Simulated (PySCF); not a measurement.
Predicted microwave data (PBE0-D3(BJ)/def2-TZVP geometry optimisation, gas phase in PySCF) for one isomer of C5H7N:

- Rotational constants: A = 11022, B = 2020, C = 1845 MHz
- Dipole components: |μa| = 3.80 D, |μb| = 1.70 D, |μc| = 0.29 D
- Inertial defect: -22.10 u·Å²
- κ: -0.96

Question: Which structure is it? (One computed conformer of each.)
A. `[N:1]#[C:2][CH2:3][CH:4]1[CH2:5][CH2:6]1` with C2–C3–C4–C5 83° (cyclopropylacetonitrile)
B. N-methylpyrrole (`c1cccn1C`)

Answer: A. It is N#CCC1CC1, a near-prolate asymmetric top, point group C1. The candidates at the same level (rigid rotor, commonest isotopes):

```json
{"SMILES": "Cn1cccc1", "A (MHz)": "8794", "B (MHz)": "3604", "C (MHz)": "2599", "μa (D)": "2.15", "μb (D)": "0.01", "μc (D)": "0.00", "Δ (u·Å²)": "-3.24", "point group": "near Cs", "rotor": "asymmetric top"}
{"SMILES": "N#CCC1CC1", "A (MHz)": "11022", "B (MHz)": "2020", "C (MHz)": "1845", "μa (D)": "3.80", "μb (D)": "1.70", "μc (D)": "0.29", "Δ (u·Å²)": "-22.10", "point group": "C1", "rotor": "near-prolate asymmetric top"}
```

`Cn1cccc1` has B 78 % too high. No structure here is proved a minimum.

Cost: of two timed runs behind this (PBE0-D3(BJ)/def2-TZVP geometry optimisation; inputs of 13 atoms), the shorter took 2 min of wall time and the longer 2.6 min, on one thread of Arm Neoverse V2 or Intel Xeon Platinum 8488C. The hosts were shared with other jobs, which can slow a run.
